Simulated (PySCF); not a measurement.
The dipole of `CCCF` (C3H7F) from its density and from atomic charges.

Coordinates (GFN2-xTB, Å) and charges (e) from the PBE0/pcSseg-1 density (PySCF):

```json
{"atom": "C1", "x": "-1.231", "y": "0.002", "z": "0.440", "Mulliken": "-0.3054", "IAO": "-0.4216", "Hirshfeld": "-0.1132", "ESP-fitted": "-0.3571"}
{"atom": "C2", "x": "-0.015", "y": "-0.532", "z": "-0.305", "Mulliken": "-0.3177", "IAO": "-0.2679", "Hirshfeld": "-0.0743", "ESP-fitted": "+0.1543"}
{"atom": "C3", "x": "1.164", "y": "0.422", "z": "-0.175", "Mulliken": "+0.1719", "IAO": "+0.0492", "Hirshfeld": "+0.0257", "ESP-fitted": "+0.1160"}
{"atom": "F4", "x": "2.255", "y": "-0.069", "z": "-0.854", "Mulliken": "-0.3449", "IAO": "-0.3328", "Hirshfeld": "-0.1305", "ESP-fitted": "-0.2813"}
{"atom": "H5", "x": "-1.010", "y": "0.120", "z": "1.498", "Mulliken": "+0.1115", "IAO": "+0.1382", "Hirshfeld": "+0.0407", "ESP-fitted": "+0.0829"}
{"atom": "H6", "x": "-2.066", "y": "-0.685", "z": "0.338", "Mulliken": "+0.1237", "IAO": "+0.1494", "Hirshfeld": "+0.0461", "ESP-fitted": "+0.0972"}
{"atom": "H7", "x": "-1.529", "y": "0.969", "z": "0.043", "Mulliken": "+0.1114", "IAO": "+0.1382", "Hirshfeld": "+0.0408", "ESP-fitted": "+0.0814"}
{"atom": "H8", "x": "0.274", "y": "-1.506", "z": "0.094", "Mulliken": "+0.1276", "IAO": "+0.1418", "Hirshfeld": "+0.0412", "ESP-fitted": "+0.0028"}
{"atom": "H9", "x": "-0.248", "y": "-0.660", "z": "-1.364", "Mulliken": "+0.1276", "IAO": "+0.1418", "Hirshfeld": "+0.0411", "ESP-fitted": "+0.0029"}
{"atom": "H10", "x": "1.472", "y": "0.541", "z": "0.869", "Mulliken": "+0.0972", "IAO": "+0.1318", "Hirshfeld": "+0.0413", "ESP-fitted": "+0.0496"}
{"atom": "H11", "x": "0.939", "y": "1.401", "z": "-0.610", "Mulliken": "+0.0972", "IAO": "+0.1318", "Hirshfeld": "+0.0413", "ESP-fitted": "+0.0513"}
```

Problem. Form Σ q r in debye for every column and set it beside the full dipole.

Solution. The full density gives (-1.65, 0.47, 0.87) D, 1.93 D in size; dipole vectors point from the negative to the positive end.

```tsv
scheme	μx	μy	μz	size (D)	share of the full size (%)	angle to the full dipole (°)
Mulliken	-2.39	1.03	1.46	2.98	155	7
IAO	-2.44	0.88	1.39	2.94	153	4
Hirshfeld	-1.07	0.30	0.56	1.24	64	0
ESP-fitted	-1.68	0.48	0.88	1.96	102	0
```

Problem. Which set comes closest?

Solution. Length of the difference vector: ESP-fitted 0.03 D, Hirshfeld 0.68 D, IAO 1.03 D, Mulliken 1.09 D. Closest: ESP-fitted. ESP charges are fitted to the potential around the molecule, whose slowest-falling term is the dipole's. 

Problem. What is left for the Hirshfeld atoms' own dipoles?

Solution. The Hirshfeld atoms' densities add up to the full density, so μ = Σ q r + Σ (atomic dipoles). The atomic dipoles sum to (-1.65, 0.47, 0.87) − (-1.07, 0.30, 0.56) = (-0.58, 0.17, 0.31) D, 0.68 D in size.

Problem. With the origin at the mean of the coordinates, (0.000, 0.000, -0.002) Å, which are the largest single terms, by size, of the Mulliken dipole along the direction of the full one?

Solution. F4 +3.87, C1 -1.84, H6 +1.04, H5 +0.84, H7 +0.84 D; all 11 atoms together +2.96 D. The single terms depend on the origin, their sum doesn't.

Problem. Give the size of the full dipole in other units.

Solution. 1.93 D = 0.758 au = 0.401 e·Å = 6.43 × 10⁻³⁰ C·m.

The structure is a single GFN2-xTB conformer in the gas phase; no vibrational or solvent corrections.

The values belong to the conformer `[CH3:1][CH2:2][CH2:3][F:4]`: C1–C2–C3–F4 180°.

Timing: the PBE0/pcSseg-1 NMR shielding run behind this (11 atoms in its input) took 5.9 s of wall time on one thread (processor not recorded).
